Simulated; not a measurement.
Born–Oppenheimer molecular dynamics of C₂H₇N₃O (13 atoms, charge 0, multiplicity 1). It starts at the highest image of a converged band. Of that band: Neighbouring images differ by up to 1.6 eV, so the band resolves the path poorly. A vibrational analysis at the climbing image gives one clearly imaginary mode, 1954i cm⁻¹: a first-order saddle point.

These are results of an electronic-structure code, RKS B3LYP-D4/def2-SVP, not measurements.

```json
{"ensemble": "NVE (velocity Verlet)", "time step": "0.5 fs", "steps asked": "200", "starting velocities drawn for": "100 K", "seed": "8139"}
```

First frame:

```xyz
13
Properties=species:S:1:pos:R:3
C -0.629 -1.339 -1.661
N -0.197 -1.116 -0.439
C 0.088 0.210 0.205
N -0.714 0.422 1.382
N 1.467 0.188 0.601
O -0.249 1.186 -0.748
H -0.829 -0.446 -2.300
H 0.006 -2.200 -0.873
H -1.687 0.187 1.185
H -0.391 -0.195 2.126
H 1.712 1.090 1.009
H 2.059 0.046 -0.217
H -0.617 1.931 -0.254
```

**Question.** What does the run give?

**Answer.** All steps were run.

```yaml
steps_done: 200
time_covered: 100 fs
mean_temperature_over_the_second_half: 1225 K
spread_of_the_potential_energy_over_the_second_half: 31.9 meV per atom
mean_potential_energy_of_the_second_half_above_the_start: -123.5 meV per atom
```

The conserved energy stayed within 2.2 meV per atom of its start (net change -0.57 meV per atom), so the integration is sound. The system heated up, since it started high on the potential surface and ran downhill. A run of 0.1 ps of so small a system gives no equilibrium averages. The orbitals stay closed-shell, which can raise the energy where a bond breaks towards radicals; this wasn't checked here.

**Question.** What happens to the structure?

**Answer.** The step under study would form N2–H8 and break C1–H8. These pairs go: N2–H8 1.19 → 1.77 Å, C1–H8 1.33 → 1.00 Å. In the last frame they stand as before the step (other bonds may differ from the relaxed reactants and products). These pairs come and go: their bonding changes 15 times, last at 97 of 100 fs, so the outcome isn't settled. It ends as one piece, C2H7N3O. Pairs count as bonded within 1.25 times the sum of covalent radii (0.12 Å more for H–H). Another seed would give other details.

**Question.** How do temperature and energy run in time?

**Answer.** 
```
time (fs)  T (K)  potential energy less start (eV)  conserved less start (meV/atom)
      0.0    100                             0.000                             0.00
      8.0    629                            -0.749                             0.27
     16.0    981                            -1.252                             0.07
     24.0   1821                            -2.464                            -1.26
     32.0    544                            -0.629                             0.12
     40.0   1710                            -2.297                            -0.65
     48.0   1376                            -1.819                            -0.30
     56.0   1004                            -1.294                            -0.65
     64.0   1567                            -2.100                            -1.10
     72.0   1167                            -1.517                             0.01
     80.0   1103                            -1.433                            -0.54
     88.0   1081                            -1.391                             0.33
     96.0    852                            -1.067                             0.12
```

The run took 6.1 min on 2 threads of Intel(R) Xeon(R) 6975P-C (Granite Rapids), on a shared host, peak memory 0.34 GiB.
